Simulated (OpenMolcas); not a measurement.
# A workflow on C2H6Si (SMILES C[Si]C), part 2 of 3

OpenMolcas 26.06. The steps go on from the part before.

### 5 The energy along one coordinate at SC-NEVPT2(2,2)/ANO-R1 (sfX2C, RICD fitting, pt2 variant SC-NEVPT2) (run 4)

Input file step4.inp:

```
>>> COPY $CurrDir/step2.RasOrb $Project.RasOrb
>>> ForEach K in (1, 2, 3, 4, 5, 6, 7, 8, 9)

&GATEWAY
  COORD
  $CurrDir/point$K.xyz
  BASIS
  ANO-R1
  GROUP
  NoSym
  RICD

&SEWARD

&RASSCF
  FILEORB
  $Project.RasOrb
  SPIN
  1
  NACTEL
  2 0 0
  INACTIVE
  15
  RAS2
  2
  ORBLISTING
  Nothing

&CASPT2
  SC-NEVPT2
  FROZEN
  7
>>> EndDo
```

The run is started by

```
$ export MOLCAS_MEM=1860
$ pymolcas step4.inp > step4.log
```

The log of the run:

```text
--- Start Module: gateway ---

                                              &GATEWAY

                       available to each process: 1.9 GB of memory, 1 thread

++    Symmetry information:
      ---------------------

                    Character Table for C1

                             E
                    a        1  x, y, xy, Rz, z, xz, Ry, yz, Rx, I
--

++    Basis set information:
      ----------------------

      Basis set label: C.ANO-R...3S2P1D.

      Electronic valence basis set:
      ------------------
      Associated Effective Charge   6.000000 au
      Associated Actual Charge      6.000000 au
      Nuclear Model: Finite nucleus - Gaussian distribution
        Gaussian exponent, Xi/bohr**(-2):  6.80775E+08

      Shell  nPrim  nBasis  Cartesian Spherical Contaminant
         s      12       3        X
         p       7       2        X
         d       3       1                 X

      Basis set label: SI.ANO-R...4S3P1D.

      Electronic valence basis set:
      ------------------
      Associated Effective Charge  14.000000 au
      Associated Actual Charge     14.000000 au
      Nuclear Model: Finite nucleus - Gaussian distribution
        Gaussian exponent, Xi/bohr**(-2):  4.34677E+08

      Shell  nPrim  nBasis  Cartesian Spherical Contaminant
         s      16       4        X
         p      11       3        X
         d       7       1                 X

      Basis set label: C.ANO-R...3S2P1D.

      Electronic valence basis set:
      ------------------
      Associated Effective Charge   6.000000 au
      Associated Actual Charge      6.000000 au
      Nuclear Model: Finite nucleus - Gaussian distribution
        Gaussian exponent, Xi/bohr**(-2):  6.80775E+08

      Shell  nPrim  nBasis  Cartesian Spherical Contaminant
         s      12       3        X
         p       7       2        X
         d       3       1                 X

      Basis set label: H.ANO-R...2S1P.

      Electronic valence basis set:
      ------------------
      Associated Effective Charge   1.000000 au
      Associated Actual Charge      1.000000 au
      Nuclear Model: Finite nucleus - Gaussian distribution
        Gaussian exponent, Xi/bohr**(-2):  2.12482E+09

      Shell  nPrim  nBasis  Cartesian Spherical Contaminant
         s       7       2        X
         p       4       1        X
--

++    Molecular structure info:
      -------------------------

                    ************************************************
                    **** Cartesian Coordinates / bohr, angstrom ****
                    ************************************************

     Center  Label                x              y              z                     x              y              z
        1      C1              -1.166775       1.872337      -1.573949             -0.617431       0.990798      -0.832898
        2      SI2              1.524572      -0.484152      -1.777095              0.806769      -0.256202      -0.940398
        3      C3               0.967292      -2.127646       1.357583              0.511869      -1.125902       0.718402
[... 5 lines of this table left out ...]
        9      H9               1.774016      -0.856995       2.795854              0.938769      -0.453502       1.479502

                    ***************************************
                    *    InterNuclear Distances / bohr    *
                    ***************************************

               1 C1            2 SI2           3 C3            4 H4            5 H5            6 H6
    1 C1       0.000000
    2 SI2      3.582968        0.000000
    3 C3       5.398888        3.582993        0.000000
    4 H4       1.874608        4.459497        5.853866        0.000000
[... 4 lines of this table left out ...]
    9 H9       5.932342        4.594898        2.081822        6.826300        7.659199        5.366636

               7 H7            8 H8            9 H9
    7 H7       0.000000
    8 H8       3.379171        0.000000
    9 H9       3.323553        3.333729        0.000000

                    *******************************************
                    *    InterNuclear Distances / angstrom    *
                    *******************************************

               1 C1            2 SI2           3 C3            4 H4            5 H5            6 H6
    1 C1       0.000000
    2 SI2      1.896025        0.000000
    3 C3       2.856969        1.896038        0.000000
    4 H4       0.992000        2.359864        3.097733        0.000000
[... 4 lines of this table left out ...]
    9 H9       3.139260        2.431515        1.101653        3.612322        4.053073        2.839901

               7 H7            8 H8            9 H9
    7 H7       0.000000
    8 H8       1.788180        0.000000
    9 H9       1.758749        1.764134        0.000000

                    **************************************
                    *    Valence Bond Angles / degree    *
                    **************************************
                          Atom centers                 Phi
                      4 H4       1 C1       5 H5       107.07
                      4 H4       1 C1       6 H6       106.41
                      5 H5       1 C1       6 H6       109.79
                      7 H7       3 C3       8 H8       109.77
                      7 H7       3 C3       9 H9       106.40
                      8 H8       3 C3       9 H9       107.12
--

            Nuclear Potential Energy             98.16590254 au

--- Stop Module: gateway /rc=_RC_ALL_IS_WELL_ ---

--- Start Module: seward ---

                                              &SEWARD

[... 118 lines left out ...]
                                         RASSCF iterations: Energy and convergence statistics
[... 22 lines left out ...]
      conf/sym  11     Coeff  Weight
[... 24 lines left out ...]
      Final state energy(ies):
[... 86 lines left out ...]
      Spin density orbitals for root   1 are written to the SPDORB.1 file
[... 93 lines left out ...]
      Reference energy:        -368.7823351688
[... 16 lines left out ...]
      Total energy:            -369.1494115109
[... 295 lines left out ...]
      Convergence after 11 iterations
[... 16 lines left out ...]
      Natural orbitals and occupation numbers for root  1
[... 23 lines left out ...]
::    RASSCF root number  1 Total energy:   -368.79314953
[... 95 lines left out ...]
 ###    WARNING: User changed nr of frozen orbitals.                         ###
[... 84 lines left out ...]
      Total energy:            -369.1600999261
[... 15 lines left out ...]
      Reference weight:           0.87293
[... 301 lines left out ...]
      Note: transformation to natural orbitals
[... 12 lines left out ...]
      *                                                    Final results                                                     *
[... 20 lines left out ...]
      Von Neumann Entropy (Root   1) =  0.09455
[... 140 lines left out ...]
      Imaginary shift                            0.00
[... 40 lines left out ...]
      Reference weight:           0.87225
[... 27 lines left out ...]
::    SC-NEVPT2 Root  1     Total energy:   -369.15570960
[... 290 lines left out ...]
      printout of CI-coefficients larger than  0.05 for root  1
[... 12 lines left out ...]
++    Final optimization conditions:
[... 46 lines left out ...]
      Dipole Moment (debye):
[... 129 lines left out ...]
 Compute H0 matrices for state    1
[... 29 lines left out ...]
  FINAL SC-NEVPT2 RESULT:
[... 219 lines left out ...]
      Nuclear repulsion energy =   96.21273294
[... 90 lines left out ...]
      energy=    -368.738321
[... 15 lines left out ...]
      RASSCF energy for state  1                   -368.73832072
[... 95 lines left out ...]
      Natural orbitals for root   1 are written to the RASORB.1 file
[... 92 lines left out ...]
  FINAL PC-NEVPT2 RESULT:
[... 15 lines left out ...]
      Reference energy:        -368.7383207221
[... 286 lines left out ...]
                                         RASSCF iterations: Energy and convergence statistics
[... 22 lines left out ...]
      conf/sym  11     Coeff  Weight
[... 24 lines left out ...]
      Final state energy(ies):
[... 86 lines left out ...]
      Spin density orbitals for root   1 are written to the SPDORB.1 file
[... 93 lines left out ...]
      Reference energy:        -368.7024215976
[... 16 lines left out ...]
      Total energy:            -369.0635357267
[... 293 lines left out ...]
      Convergence after 14 iterations
[... 16 lines left out ...]
      Natural orbitals and occupation numbers for root  1
[... 23 lines left out ...]
::    RASSCF root number  1 Total energy:   -368.67173689
[... 95 lines left out ...]
 ###    WARNING: User changed nr of frozen orbitals.                         ###
[... 84 lines left out ...]
      Total energy:            -369.0301853520
[... 15 lines left out ...]
      Reference weight:           0.87166
[... 299 lines left out ...]
      Note: transformation to natural orbitals
[... 12 lines left out ...]
      *                                                    Final results                                                     *
[... 20 lines left out ...]
      Von Neumann Entropy (Root   1) =  0.81436
[... 140 lines left out ...]
      Imaginary shift                            0.00
[... 40 lines left out ...]
      Reference weight:           0.87204
[... 27 lines left out ...]
::    SC-NEVPT2 Root  1     Total energy:   -369.00624222
[... 288 lines left out ...]
      printout of CI-coefficients larger than  0.05 for root  1
[... 12 lines left out ...]
++    Final optimization conditions:
[... 46 lines left out ...]
      Dipole Moment (debye):
[... 11 lines left out ...]
      LoProp population analysis for root number:  1
      -----------------------------------------------

++    LoProp analysis:
      ----------------

++    Static properties:
      ------------------

      LoProp Charges per center

                   C1       SI2      C3       H4       H5       H6       H7       H8       H9
      Nuclear      6.0000  14.0000   6.0000   1.0000   1.0000   1.0000   1.0000   1.0000   1.0000
      Electronic  -6.6886 -13.4928  -6.9542  -1.0191  -0.7578  -0.7770  -0.7736  -0.7618  -0.7752

      Total       -0.6886   0.5072  -0.9542  -0.0191   0.2422   0.2230   0.2264   0.2382   0.2248
--

      Natural Bond Order analysis for root number:  1

++    Natural Bond Order analysis
      ---------------------------
      Based on LoProp computed density
      -------------------------------------------------------------------------------------
      Atom A       Atom B       Bond Order | Atom A       Atom B       Bond Order
        C1           SI2            0.789  |   SI2          C3             0.780
      -------------------------------------------------------------------------------------
      NBO located      3.138 electrons involved in    2 bonds.
      NBO located      0.993 non-bonded electrons on atom C1
      NBO located      1.002 non-bonded electrons on atom SI2
      NBO located      1.000 non-bonded electrons on atom SI2
      NBO located      0.999 non-bonded electrons on atom SI2
      NBO located      0.999 non-bonded electrons on atom SI2
      NBO located      0.994 non-bonded electrons on atom SI2
      NBO located      0.989 non-bonded electrons on atom C3
      The remaining    8.408 electrons are to be considered as diffuse
--

--

      Average orbitals are written to the RASORB file
      Natural orbitals for root   1 are written to the RASORB.1 file
      Spin density orbitals for root   1 are written to the SPDORB.1 file

--- Stop Module: rasscf /rc=_RC_ALL_IS_WELL_ ---
--- Module rasscf spent 1 second ---

--- Start Module: caspt2 ---

                                              &CASPT2

                       available to each process: 1.9 GB of memory, 1 thread

 ###############################################################################
 ###    WARNING: User changed nr of frozen orbitals.                         ###
 ###############################################################################

++    Wave function specifications:
      -----------------------------

      Number of closed shell electrons          16
      Number of electrons in active shells       2
      Max number of holes in RAS1 space          0
      Max number of electrons in RAS3 space      0
      Number of inactive orbitals                8
      Number of active orbitals                  2
      Number of secondary orbitals              59
      Spin quantum number                      0.0
      State symmetry                             1
      Number of CSFs                             3
      Number of CASSCF root(s) available         1
      NEVPT2 state passed to geometry opt.       1
      A file JOBMIX will be created
      This is a CASSCF or RASSCF reference function
--

++    Orbital specifications:
      -----------------------

      Symmetry species                           1
                                                 a
      Frozen orbitals                            7
      Inactive orbitals                          8
      Active orbitals                            2
      Secondary orbitals                        59
      Deleted orbitals                           0
      Number of basis functions                 76
--

++    NEVPT2 specifications:
      ----------------------

      Type of calculation                        SS-NEVPT2
      Internal contraction for energies          partially and strongly contracted
                                                 (PC-NEVPT2 and SC-NEVPT2)
      Denominator threshold for SC-NEVPT2        1.00E-09
      Fock operator                              state-specific
      0th-order Hamiltonian                      DYALL
      IPEA shift                                 0.00
      Real shift                                 0.00
      Imaginary shift                            0.00
      The input orbitals will be transformed to quasi-canonical
--

--------------------------------------------------------------------------------
 Estimated memory requirements:
  POLY3 :                   250070
  RHS:                      396484
  SIGMA :                   377440
  PRPCTL:                        0
 Available workspace:    232486788

++ NEVPT2 computation for group   1

********************************************************************************
 Multi-State initialization phase begins for group   1
--------------------------------------------------------------------------------
********************************************************************************
 Compute H0 matrices for state    1
--------------------------------------------------------------------------------
--------------------------------------------------------------------------------
 H0 matrices have been computed.

********************************************************************************
  NEVPT2 EQUATION SOLUTION
--------------------------------------------------------------------------------

  Total nr of NEVPT2 parameters:
   Before reduction:      186345
   After  reduction:      178704

 Variance of |WF0>:       1.0264726560
-----------------------------------------------------------------------------------------------------------------------------

  FINAL PC-NEVPT2 RESULT:

      Reference energy:        -368.6400330669
      E2 (Non-variational):      -0.3545995932
      E2 (Variational):          -0.3545995932
      Total energy:            -368.9946326601
      Residual norm:              0.0000000000
      Reference weight:           0.87256

      Contributions to the PC-NEVPT2 correlation energy
      Active & Virtual Only:         -0.0001884117
      One Inactive Excited:          -0.0420451440
      Two Inactive Excited:          -0.3123660375

  FINAL SC-NEVPT2 RESULT:

      Reference energy:        -368.6400330669
      E2 (Non-variational):      -0.3545676060
      E2 (Variational):          -0.3545676060
      Total energy:            -368.9946006729
      Residual norm:              0.0000000000
      Reference weight:           0.87262

      Contributions to the SC-NEVPT2 correlation energy
      Active & Virtual only:         -0.0001884308
      One Inactive Excited:          -0.0420141767
      Two Inactive Excited:          -0.3123649985

   (Skip denominator check etc. with SC-NEVPT2 wavefunction)

   (Skipping property calculation,
    use PROP keyword to activate)
--

  Total SC-NEVPT2 energies:
::    SC-NEVPT2 Root  1     Total energy:   -368.99460067

  A NEW JOBIPH FILE NAMED 'JOBMIX' IS PREPARED.
********************************************************************************
--- Stop Module: caspt2 /rc=_RC_ALL_IS_WELL_ ---

>>> END FOREACH

.##################.
.# Happy landing! #.
.##################.

    Timing: Wall=30.31 User=26.52 System=3.69
```

Wall time 31 s (1 thread of Intel Xeon 6975P-C (Granite Rapids), shared host); peak memory 0.082 GiB.

The scan, from its lowest point:

| H4–C1 (Å) | energy (kJ/mol) |
| --- | --- |
| 0.992 | 28.0 |
| 1.102 | 0.0 |
| 1.212 | 11.4 |
| 1.377 | 63.3 |
| 1.598 | 152.1 |
| 1.873 | 253.4 |
| 2.204 | 341.2 |
| 2.644 | 403.8 |
| 3.305 | 434.4 |

[end of part 2 of 3]
